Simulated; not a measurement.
Program: an electronic-structure code. Geometries: PBE0-D4/def2-TZVP. ΔE: electronic, gas phase. CCSD(T)/CBS is the MP2 limit (def2-TZVPP, def2-QZVPP) plus CCSD(T) − MP2 in def2-TZVPP, frozen cores. This one scheme is used for every species. DFT in def2-TZVPP. Each species was taken in one conformer, which may not be the lowest.

Reaction (formal loss of a carbene): `FCCCF` → `CCF` + `[CH]F`

CCSD(T)/CBS gives +89.4 kcal/mol.

**Question.** Another level gave +90.2 kcal/mol. Which?
A. SCS-MP2/def2-TZVPP
B. BLYP-D4/def2-TZVPP
C. r2SCAN0/def2-TZVPP
D. CCSD/def2-TZVPP

**Answer.** A. SCS-MP2/def2-TZVPP 90.2, r2SCAN0 94.9, CCSD/def2-TZVPP 87.5, BLYP-D4 85.4 kcal/mol.

Largest T1 diagnostic among the species: 0.018.

From r2SCAN to r2SCAN0 (25 % exact exchange), in def2-TZVPP and without D4, ΔE moves by +1.4 kcal/mol. Leaving LDA and LC-ωPBE aside and taking each functional with its dispersion term where it has one, the values, not all of them listed here, spread over 10.0 kcal/mol, from BLYP-D4 to PBE-QIDH. LDA lies +14.5 kcal/mol from PBE without D4.

CCSD(T)/CBS has its own doubt, a few kJ/mol and more with outer-core shells, so smaller differences from it don't rank the levels.

Wall times of runs on species here (3 to 11 atoms): BLYP-D4/def2-TZVPP single point (3 runs), 0.61 to 1.8 s each; PBE0-D4/def2-TZVP vibrational analysis (3 runs), 5.5 s to 2.1 min each. They ran on 2 to 4 threads of Arm Neoverse V1 (where recorded). Some hosts were shared, so the times are rough. The program was a development build.
